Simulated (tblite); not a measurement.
# GFN2-xTB run of C2H7Al (SMILES [CH3][AlH][CH3])

What is the energy change on altering one bond length of C2H7Al at GFN2-xTB? 

The calculation is run with tblite 0.8.0.

11 further runs of the same task are left out: 11 set aside as unsound or not needed.

### Step 1. The molecule

The species is C2H7Al (10 atoms), meant as a singlet with charge 0. As SMILES, `[CH3][AlH][CH3]`. Geometry: relaxed at PBE0-D4/def2-TZVP.

Bond lengths: C1–Al2 1.954 Å, Al2–C3 1.954 Å, C1–H4 1.095 Å, C1–H5 1.092 Å, C1–H6 1.096 Å, Al2–H7 1.595 Å, C3–H8 1.093 Å, C3–H9 1.095 Å, C3–H10 1.096 Å. Some angles: C1–Al2–C3 121.2°, C1–Al2–H7 120.2°, C3–Al2–H7 118.5°, Al2–C1–H4 111.1°, Al2–C1–H5 113.4°, Al2–C1–H6 110.4°, Al2–C3–H8 113.4°, Al2–C3–H9 111.0°, Al2–C3–H10 110.5°, H4–C1–H5 108.0°.

### Step 2. Energy and forces at GFN2-xTB

run.py

```python
import json
import numpy as np
from ase import Atoms
from tblite.ase import TBLite
from ase.units import Hartree
from ase.units import Debye

mol = Atoms(
    symbols=["C", "Al", "C", "H", "H", "H", "H", "H", "H", "H"],
    positions=[
        [-1.219100, 0.923600, -0.783300],
        [0.496800, 0.021800, -0.536400],
        [0.903900, -0.949000, 1.109700],
        [-2.054000, 0.233200, -0.621200],
        [-1.337000, 1.368500, -1.773800],
        [-1.340300, 1.723700, -0.043600],
        [1.605700, 0.078800, -1.681200],
        [0.069000, -0.980000, 1.814000],
        [1.201900, -1.980900, 0.894300],
        [1.756300, -0.490900, 1.624500],
    ],
)
start = mol.get_positions()

mol.calc = TBLite(method="GFN2-xTB", charge=0, accuracy=0.1, spin_polarization=1.0)
print(f"Energy: {mol.get_potential_energy() / Hartree:.6f} Eh")
print(f"Dipole: {np.linalg.norm(mol.get_dipole_moment()) / Debye:.4f} D")
for a, q in zip(mol, mol.get_charges()):
    print(f"{a.symbol}{a.index + 1} {q:+.4f}")
print("Forces (eV/angstrom):")
for a, F in zip(mol, mol.get_forces()):
    print(f"{a.symbol:<2} {F[0]:11.6f} {F[1]:11.6f} {F[2]:11.6f}")
json.dump(dict(energy=mol.get_potential_energy(), forces=mol.get_forces().tolist(), dipole=mol.get_dipole_moment().tolist(), charges=mol.get_charges().tolist(),
               symbols=mol.get_chemical_symbols(), start=start.tolist(), final=mol.positions.tolist()), open("results.json", "w"))
```

The run is started by

```bash
python run.py
```

The program printed:

```text
------------------------------------------------------------
  cycle        total energy    energy error   density error
------------------------------------------------------------
      1     -8.731188455621  -8.8581643E+00   3.4756364E-01
      2     -8.850549060290  -1.1936060E-01   3.3351065E-01
      3     -8.878822765918  -2.8273706E-02   2.0286566E-01
      4     -8.877036952619   1.7858133E-03   2.5003624E-02
      5     -8.881071959879  -4.0350073E-03   1.8571624E-02
      6     -8.882371851221  -1.2998913E-03   5.2948384E-03
      7     -8.882485969890  -1.1411867E-04   1.4892299E-03
      8     -8.882485605432   3.6445851E-07   7.8542512E-04
      9     -8.882489636989  -4.0315571E-06   2.1298558E-04
     10     -8.882489612912   2.4076963E-08   1.1402427E-04
     11     -8.882489654155  -4.1243579E-08   2.4402651E-05
     12     -8.882489655963  -1.8078019E-09   4.5814669E-06
     13     -8.882489656164  -2.0110136E-10   1.4961864E-06
------------------------------------------------------------

 total:                                   0.009 sec
Energy: -8.882490 Eh
Dipole: 1.5050 D
C1 -0.2204
Al2 +0.2866
C3 -0.2212
H4 +0.0542
H5 +0.0563
H6 +0.0517
H7 -0.1684
H8 +0.0612
H9 +0.0508
H10 +0.0494
Forces (eV/angstrom):
C    -0.191842    0.144347   -0.023861
Al    0.484436    0.035335   -0.555396
C     0.302244   -0.150261    0.098604
H    -0.071041    0.042010   -0.059212
H    -0.131728    0.072851   -0.037574
H    -0.074582    0.049439   -0.059204
H    -0.294861   -0.019494    0.303651
H    -0.003845   -0.039786    0.072542
H    -0.003586   -0.055202    0.136718
H    -0.015195   -0.079239    0.123731
```

Wall time 0.3 s (1 thread of Intel Xeon at 2.70GHz, shared host).

### Step 3. The distorted shape at the same level

xtb_job.py

```python
# GFN2-xTB energy and gradient
import json
import numpy as np
from tblite.interface import Calculator
from tblite.interface import symbols_to_numbers

geometry = """
C     -1.263808     1.078412    -0.750984
Al     0.452092     0.176612    -0.504084
C      0.859192    -0.794188     1.142016
H     -2.098708     0.388012    -0.588884
H     -1.381708     1.523312    -1.741484
H     -1.385008     1.878512    -0.011284
H      1.560992     0.233612    -1.648884
H      0.024292    -0.825188     1.846316
H      1.201900    -1.980900     0.894300
H      1.711592    -0.336088     1.656816
"""
lines = [l.split() for l in geometry.strip().splitlines()]
symbols = [l[0] for l in lines]
numbers = np.array(symbols_to_numbers(symbols))
positions = np.array([l[1:4] for l in lines], float) / 0.5291772

calc = Calculator("GFN2-xTB", numbers, positions, charge=0, uhf=0)
calc.set("verbosity", 0)
calc.set("accuracy", 0.1)
calc.add("spin-polarization", 1.0)
wfn = calc.singlepoint()

print(f"E(total): {wfn.get('energy'):.8f} Eh")
eps = np.atleast_2d(wfn.get("orbital-energies")) * 27.211386
occ = np.atleast_2d(wfn.get("orbital-occupations"))
filled = occ.sum(axis=0) if eps.shape[0] == 1 else occ[0]
homo = np.nonzero(filled > 0.5)[0].max()
print("  MO   occupation   energy/eV")
for i in range(max(0, homo - 4), min(eps.shape[1], homo + 5)):
    print(f"{i + 1:4d} {filled[i]:10.4f} {eps[0, i]:12.4f}")
mu = wfn.get("dipole") * 2.541746
print(f"Dipole moment: {np.linalg.norm(mu):.4f} D, components " + " ".join(f"{c:.4f}" for c in mu))
q = wfn.get("charges")
g = wfn.get("gradient")
print("atom     charge      dE/dx        dE/dy        dE/dz   (Eh/bohr)")
for i, s in enumerate(symbols):
    print(f"{s:<2}{i + 1:<3} {q[i]:9.4f} {g[i, 0]:12.7f} {g[i, 1]:12.7f} {g[i, 2]:12.7f}")
print(f"gradient norm {np.linalg.norm(g):.6f} Eh/bohr")
out = {k: np.asarray(wfn.get(k)).tolist() for k in ("energy", "gradient", "charges", "dipole", "orbital-energies", "orbital-occupations")}
out.update(symbols=symbols, positions=(positions * 0.529177210903).tolist())
json.dump(out, open("results.json", "w"))
```

The run is started by

```bash
python xtb_job.py
```

The program printed:

```text
E(total): -8.87208194 Eh
  MO   occupation   energy/eV
   5     1.0000     -12.4622
   6     1.0000     -12.3753
   7     1.0000     -12.2206
   8     1.0000     -10.3235
   9     1.0000     -10.1028
  10     0.0000      -5.3490
  11     0.0000      -4.7483
  12     0.0000      -3.0485
  13     0.0000      -2.3306
Dipole moment: 1.5770 D, components -1.1106 0.1062 1.1146
atom     charge      dE/dx        dE/dy        dE/dz   (Eh/bohr)
C 1     -0.2189    0.0037134   -0.0033098    0.0003836
Al2      0.2810   -0.0104576    0.0030123    0.0107818
C 3     -0.1989   -0.0185437    0.0472380    0.0084892
H 4      0.0547    0.0011895   -0.0006817    0.0011089
H 5      0.0590    0.0026027   -0.0015207    0.0008414
H 6      0.0529    0.0016537   -0.0012066    0.0010885
H 7     -0.1680    0.0060041   -0.0002378   -0.0059578
H 8      0.0626   -0.0013410    0.0042641   -0.0005862
H 9      0.0247    0.0153114   -0.0529216   -0.0145604
H 10     0.0510   -0.0001324    0.0053639   -0.0015892
gradient norm 0.079345 Eh/bohr
```

Wall time 0.18 s (1 thread of Intel Xeon at 2.70GHz, shared host).

### Step 4. Outcome

At GFN2-xTB:

```
                                                         quantity        value
                                        first shape: total energy  -8.88249 Eh
                                       first shape: dipole moment       1.50 D
                            first shape: largest force on an atom   0.738 eV/Å
                                    distorted shape: total energy  -8.87208 Eh
                                   distorted shape: dipole moment       1.58 D
                                     distorted shape: HOMO energy    -10.10 eV
                                     distorted shape: LUMO energy     -5.35 eV
                                   distorted shape: HOMO–LUMO gap      4.75 eV
                        distorted shape: largest force on an atom   2.930 eV/Å
energy change with the C3–H9 bond stretched from 1.095 to 1.260 Å     0.283 eV
```

What this shows: With the C3–H9 bond stretched from 1.095 to 1.260 Å the energy rises by 0.28 eV (27.3 kJ/mol). The first shape isn't relaxed at this level, so the change isn't measured from a minimum. The largest force (first shape) is 0.74 eV/Å: the shape isn't a stationary point for this species at this level. Mulliken charges (first shape) run from -0.22 on C3 to +0.29 on Al2.
